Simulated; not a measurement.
Reaction: C2H5NO (SMILES CC(N)=O) → C2H3O (SMILES C[C]=O, doublet) + NH2 (SMILES [NH2], doublet) (the C-N bond breaks)
Each species at its own B3LYP-D3(BJ)/def2-TZVP minimum, one conformer.

Total energies in hartree. Open shells are spin-unrestricted; no spin-orbit coupling. Correlated methods leave the cores frozen. No relativity.

```tsv
species	HF/cc-pVTZ	CCSD(T)/cc-pVTZ	HF/cc-pVQZ	CCSD(T)/cc-pVQZ	CCSD(T)/cc-pVDZ	CCSDT(Q)/cc-pVDZ
1: C2H5NO (SMILES CC(N)=O)	-208.05966	-208.88986	-208.07545	-208.95571	-208.67023	-208.67268
2: C2H3O (SMILES C[C]=O, doublet)	-152.35621	-152.93577	-152.36765	-152.98170	-152.78454	-152.78679
3: NH2 (SMILES [NH2], doublet)	-55.58579	-55.79359	-55.59045	-55.81078	-55.73272	-55.73328
```

Work out the bond dissociation energy (enthalpy at 298 K, B3LYP-D3(BJ) rigid-rotor harmonic-oscillator terms) in kcal/mol: take Hartree-Fock from cc-pVQZ, extrapolate the CCSD(T) correlation energy as X^-3 (X = 3, 4), and add CCSDT(Q) - CCSD(T) in cc-pVDZ. The further terms named in the bracket sum to -0.00876 hartree. 1 hartree = 627.51 kcal/mol.


Species 1: correlation (64·(-0.88026) - 27·(-0.83020))/37 = -0.91679; step -0.00245; E1 = -208.07545 + (-0.91679) + (-0.00245) = -208.99469
Species 2: correlation (64·(-0.61405) - 27·(-0.57956))/37 = -0.63922; step -0.00225; E2 = -152.36765 + (-0.63922) + (-0.00225) = -153.00912
Species 3: correlation (64·(-0.22033) - 27·(-0.20780))/37 = -0.22947; step -0.00056; E3 = -55.59045 + (-0.22947) + (-0.00056) = -55.82048
-1·E1 +1·E2 +1·E3 -0.00876 = 0.15633 hartree = 98.1 kcal/mol.
